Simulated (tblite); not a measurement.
Species: C3H7P.
Geometry (GFN2-xTB, Å), atoms numbered from 1 in this order:
```
atom  x, y, z in Å
C1     1.9556   -0.1723   -0.5852
C2     0.9490   -0.3394    0.2567
P3    -0.2876    0.9240    0.6772
C4    -1.7952   -0.0153    0.1355
H5     2.0918    0.7483   -1.1301
H6     2.6875   -0.9444   -0.7619
H7     0.8450   -1.2635    0.8149
H8    -0.1411    1.6585   -0.5065
H9    -1.6531   -0.4638   -0.8459
H10   -2.6413    0.6683    0.1088
H11   -2.0052   -0.7976    0.8639
```

All values are computed: GFN2-xTB (tblite) harmonic vibrations without scaling, gas phase. The method is semi-empirical: single wavenumbers can be off by several per cent or more. Modes of hydrogen on phosphorus can be 10 to 20 % off. One conformer, not necessarily the lowest.

Harmonic wavenumbers (cm⁻¹): 71.5, 172.4, 218.6, 344.2, 546.1, 687.7, 729.6, 735.6, 844.8, 886.0, 899.1, 979.5, 1008.6, 1023.0, 1245.7, 1316.1, 1400.9, 1447.0, 1454.7, 1659.3, 2252.3, 3002.2, 3005.0, 3017.6, 3021.5, 3081.6, 3105.4.

A = 13057, B = 3515, C = 3110 MHz; mass 74.029 u (most abundant isotopes); point group C1, symmetry number 1.

Q: Zero-point energy?

A: ½Σν̃ = 19078 cm⁻¹ = 228.22 kJ/mol.

Q: Entropy at 500 K, 1 bar (ideal gas, RRHO, classical rotation)?

A: Translation 173.29, rotation 111.99, vibration 90.92: S = 376.2 J/(mol K).

Q: And Cp and H(500 K) − H(0)?

A: Cp = 133.76 J/(mol K), of which vibrations give 100.50 (their classical limit is 27 R = 224.5); H(500 K) − H(0) = 41.21 kJ/mol without the zero-point energy, 24.58 from vibrations.

Q: Blend soft modes into free rotors: weight 1/[1 + (100 cm⁻¹/ν̃)⁴] for the oscillator and the rest for a rotor with moment μB/(μ + B), μ = h/(8π²ν), B = 10⁻⁴⁴ kg m². What vibrational entropy results?

A: 85.88 J/(mol K) in place of 90.92, which changes −T·S at 500 K by +2.52 kJ/mol.

Q: What must be added to the electronic energy to get the Gibbs energy at 500 K and 1 bar?

A: ZPE + [H(500 K) − H(0)] − T·S = 228.22 + 41.21 − 188.10 = 81.33 kJ/mol.

Q: How do the functions run with temperature in this model?

A: 
```csv
T (K),S (J/(mol K)),Cp (J/(mol K)),H − H(0) (kJ/mol),G − H(0) (kJ/mol),ln q(vib)
50,212.8,41.3,1.81,-8.83,0.15
100,244.7,51.6,4.14,-20.33,0.58
298.15,318.1,92.5,18.16,-76.67,2.69
373.15,340.7,109.3,25.73,-101.39,3.54
750,437.4,168.2,79.27,-248.82,7.97
1000,489.2,191.5,124.41,-364.82,10.80
```

q(vib) and H(0) count from the zero-point level.

Q: Which modes carry the vibrational entropy at 500 K?

A: 71.5 cm⁻¹: 21.48; 172.4 cm⁻¹: 14.23; 218.6 cm⁻¹: 12.30; 344.2 cm⁻¹: 8.73; 546.1 cm⁻¹: 5.36; 687.7 cm⁻¹: 3.88 J/(mol K); the other 21 give 24.95 together.

Hindered rotation and anharmonicity are outside this model. Other conformers, if any are populated, would add a mixing term that is left out. The structure is chiral; the term R ln 2 for an equal mix with its mirror image is left out.
